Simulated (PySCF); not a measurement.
# One shape, several levels: CH3N (methanimine)

Aim: a comparison of 3 runs (PBE/STO-3G, UMP2/STO-3G, CISD/STO-3G) of CH3N (methanimine). Input form: a Python script.

Program for the calculation: PySCF 2.14.0.

2 further runs of the same task are left out: 2 set aside as unsound or not needed.

**1. The structure to begin with**

CH3N has 5 atoms, charge 0, and is taken as a singlet. As SMILES, `C=N`. The C1–H4 distance was set to 1.965 Å, away from the relaxed value. At this shape a bond of the SMILES string is far longer than usual.

Bond lengths: C1–N2 1.261 Å, C1–H3 1.096 Å, N2–H5 1.021 Å. Angles: C1–N2–H5 111.0°, N2–C1–H3 124.9°.

**2. A single-point energy at PBE/STO-3G (run 1)**

Input file calc.py:

```python
from pyscf import gto, dft

mol = gto.M(
    atom='''
C     -0.432940     0.389782     0.097357
N      0.227460     1.430582    -0.166543
H     -1.485940     0.375682     0.402057
H      0.457500    -1.356900    -0.036200
H     -0.349040     2.266082    -0.059243
''',
    max_memory=1860,
    basis='sto-3g',
    spin=0,
    verbose=3,
    charge=0,
)

ks = dft.RKS(mol)
ks.xc = 'pbe'
ks.conv_tol = 1e-10
ks.grids.level = 5
ks.kernel()
if not ks.converged:
    ks = ks.newton().run(ks.mo_coeff, ks.mo_occ)

etot = ks.e_tot
print(f'total energy: {etot:.8f} hartree')
```

Started as:

```bash
OMP_NUM_THREADS=1 python calc.py
```

What it wrote:

```text
converged SCF energy = -93.1304037179363
total energy: -93.13040372 hartree
```

Wall time 2.3 s (1 thread of Arm Neoverse V1, shared host); peak memory 0.17 GiB.

**3. A single-point energy at UMP2/STO-3G (run 2)**

Input file job.py:

```python
from pyscf import gto, scf, mp

molecule = gto.M(
    atom='''
C       -0.432940       0.389782       0.097357
N        0.227460       1.430582      -0.166543
H       -1.485940       0.375682       0.402057
H        0.457500      -1.356900      -0.036200
H       -0.349040       2.266082      -0.059243
''',
    basis='sto-3g',
    verbose=3,
    spin=0,
    max_memory=1860,
)

mf = scf.UHF(molecule)
mf.conv_tol = 1e-10
mf.kernel()
if not mf.converged:
    mf = mf.newton().run(mf.mo_coeff, mf.mo_occ)
for _ in range(3):
    mo, _, stable, _ = mf.stability(return_status=True)
    if stable:
        break
    mf.kernel(mf.make_rdm1(mo, mf.mo_occ))

pt = mp.MP2(mf, frozen=2).run()
e_tot = pt.e_tot
print('E(%s) = %.9f' % ('MP2', e_tot))
```

Started as:

```bash
OMP_NUM_THREADS=1 python job.py
```

What it wrote:

```text
converged SCF energy = -92.605851289561  <S^2> = 1.3558825e-09  2S+1 = 1
<class 'pyscf.scf.uhf.UHF'> wavefunction has an internal instability
converged SCF energy = -92.6706949278704  <S^2> = 1.1075277  2S+1 = 2.3302599
<class 'pyscf.scf.uhf.UHF'> wavefunction is stable in the internal stability analysis
E(UMP2) = -92.7536029353627  E_corr = -0.0829080074922926
E(SCS-UMP2) = -92.757560237203  E_corr = -0.0868653093326168
E(MP2) = -92.753602935
```

Run time: 0.93 s. Hardware: 1 thread of Arm Neoverse V1, shared host; peak memory 0.12 GiB.

**4. A single-point energy at CISD/STO-3G (run 3)**

Input file start.xyz:

```xyz
5
CH3N
C     -0.432940     0.389782     0.097357
N      0.227460     1.430582    -0.166543
H     -1.485940     0.375682     0.402057
H      0.457500    -1.356900    -0.036200
H     -0.349040     2.266082    -0.059243
```

Input file calc.py:

```python
from pyscf import gto, scf, ci

mol = gto.Mole()
mol.atom = 'start.xyz'
mol.basis = 'sto-3g'
mol.verbose = 4
mol.max_memory = 1860
mol.spin = 0
mol.build()

mf = scf.RHF(mol)
mf.conv_tol = 1e-10
mf.kernel()
if not mf.converged:
    mf = mf.newton().run(mf.mo_coeff, mf.mo_occ)

cisd = ci.CISD(mf, frozen=2)
cisd.kernel()
etot = cisd.e_tot
print('E = %.10f Eh' % etot)
```

Started as:

```bash
OMP_NUM_THREADS=1 python calc.py
```

What it wrote:

```text
PySCF version 2.14.0

[INPUT] num. atoms = 5
[INPUT] num. electrons = 16
[INPUT] charge = 0
[INPUT] spin (= nelec alpha-beta = 2S) = 0
[INPUT] symmetry False subgroup None
[INPUT] Mole.unit = angstrom
[INPUT] Symbol           X                Y                Z      unit          X                Y                Z       unit  Magmom
[INPUT]  1 C     -0.432940000000   0.389782000000   0.097357000000 AA   -0.818138028369   0.736581228285   0.183978066309 Bohr   0.0
[INPUT]  2 N      0.227460000000   1.430582000000  -0.166543000000 AA    0.429837104294   2.703408178733  -0.314720657963 Bohr   0.0
[INPUT]  3 H     -1.485940000000   0.375682000000   0.402057000000 AA   -2.808019637536   0.709936089929   0.759777616464 Bohr   0.0
[INPUT]  4 H      0.457500000000  -1.356900000000  -0.036200000000 AA    0.864549701989  -2.564169378422  -0.068408085709 Bohr   0.0
[INPUT]  5 H     -0.349040000000   2.266082000000  -0.059243000000 AA   -0.659590006518   4.282274355807  -0.111953044798 Bohr   0.0

nuclear repulsion = 31.1291451761685
number of shells = 9
number of NR pGTOs = 39
number of NR cGTOs = 13
basis = sto-3g
ecp = {}

******** <class 'pyscf.scf.hf.RHF'> ********
method = RHF
initial guess = minao
damping factor = 0
level_shift factor = 0
DIIS = <class 'pyscf.scf.diis.CDIIS'>
diis_start_cycle = 1
diis_space = 8
diis_damp = 0
SCF conv_tol = 1e-10
SCF conv_tol_grad = None
SCF max_cycles = 50
direct_scf = True
direct_scf_tol = 1e-13
Set gradient conv threshold to 1e-05
Initial guess from minao.
init E= -92.6258883698935
  HOMO = -0.175906135654222  LUMO = 0.0829890769925082  gap/eV = 7.04490
cycle= 1 E= -92.5405307434887  delta_E= 0.0854  |g|= 0.41  |ddm|= 2.72
  HOMO = -0.252146016049822  LUMO = 0.164658406897195  gap/eV = 11.34183
cycle= 2 E= -92.5786416789381  delta_E= -0.0381  |g|= 0.307  |ddm|= 0.804
  HOMO = -0.272461149744473  LUMO = 0.193387119436341  gap/eV = 12.67638
cycle= 3 E= -92.6049334075209  delta_E= -0.0263  |g|= 0.0303  |ddm|= 0.333
  HOMO = -0.28375967213011  LUMO = 0.18885927381735  gap/eV = 12.86062
cycle= 4 E= -92.6057284061837  delta_E= -0.000795  |g|= 0.0108  |ddm|= 0.0793
  HOMO = -0.282763917215854  LUMO = 0.192364767387496  gap/eV = 12.92891
cycle= 5 E= -92.6058405442151  delta_E= -0.000112  |g|= 0.00354  |ddm|= 0.0328
  HOMO = -0.283147414373017  LUMO = 0.192839002171297  gap/eV = 12.95225
cycle= 6 E= -92.6058510553973  delta_E= -1.05e-05  |g|= 0.000538  |ddm|= 0.011
  HOMO = -0.283209288582061  LUMO = 0.192909063268557  gap/eV = 12.95584
cycle= 7 E= -92.6058512856694  delta_E= -2.3e-07  |g|= 7.83e-05  |ddm|= 0.0018
  HOMO = -0.28321259212654  LUMO = 0.1928800526267  gap/eV = 12.95514
cycle= 8 E= -92.6058512892852  delta_E= -3.62e-09  |g|= 1.31e-05  |ddm|= 0.000208
  HOMO = -0.283212921356533  LUMO = 0.192883605212959  gap/eV = 12.95525
cycle= 9 E= -92.6058512894232  delta_E= -1.38e-10  |g|= 2.19e-06  |ddm|= 4.59e-05
  HOMO = -0.283213117644178  LUMO = 0.192883301599972  gap/eV = 12.95524
cycle= 10 E= -92.6058512894271  delta_E= -3.89e-12  |g|= 2.42e-07  |ddm|= 7.94e-06
  HOMO = -0.283213123635567  LUMO = 0.192883302678453  gap/eV = 12.95524
Extra cycle  E= -92.605851289427  delta_E= 1.42e-13  |g|= 9.25e-08  |ddm|= 5.49e-07
converged SCF energy = -92.605851289427

******** <class 'pyscf.ci.cisd.RCISD'> ********
CISD nocc = 6, nmo = 11
frozen orbitals 2
max_cycle = 50
direct = 0
conv_tol = 1e-09
max_cycle = 50
max_space = 12
lindep = 0
nroots = 1
Init t2, MP2 energy = -0.164539245755978
RCISD converged
E(RCISD) = -92.80401057980229  E_corr = -0.1981592903753016
E = -92.8040105798 Eh
```

It took 0.74 s on 1 thread of Arm Neoverse V1, shared host; peak memory 0.1 GiB.

**5. The series**

```
run        level  integration grid  frozen core orbitals  energy (Eh)  dipole moment (D) of the reference  HOMO energy (eV)  LUMO energy (eV)  wall time
  1   PBE/STO-3G                 5                     –   -93.130404                                2.06             -3.54              0.21      2.3 s
  2  UMP2/STO-3G                 –                     2   -92.753603                                1.93             -8.56              7.92     0.93 s
  3  CISD/STO-3G                 –                     2   -92.804011                                2.06             -7.71              5.25     0.74 s
```

**6. What came out**

| quantity | value |
| --- | --- |
| run 3: total energy | -92.80401 Eh |
| run 3: dipole moment (Hartree–Fock density) | 2.06 D |
| run 3: HOMO energy (Hartree–Fock orbitals) | -7.71 eV |
| run 3: LUMO energy (Hartree–Fock orbitals) | 5.25 eV |
| run 3: HOMO–LUMO gap (Hartree–Fock orbitals) | 12.96 eV |
| run 3: correlation energy (2 core orbitals frozen) | -198.2 mEh |

What this shows: In runs 1, 2, 3 the basis is minimal, so the values are rough. In runs 1, 3 a closed-shell determinant meets a far-stretched bond, which it describes badly. Spin contamination of the reference: run 2 ⟨S²⟩ = 1.11. Where it is this large, the reference is a mixture of spin states, and values that rest on it are in doubt. All runs together took 3.9 s, the longest 2.3 s.
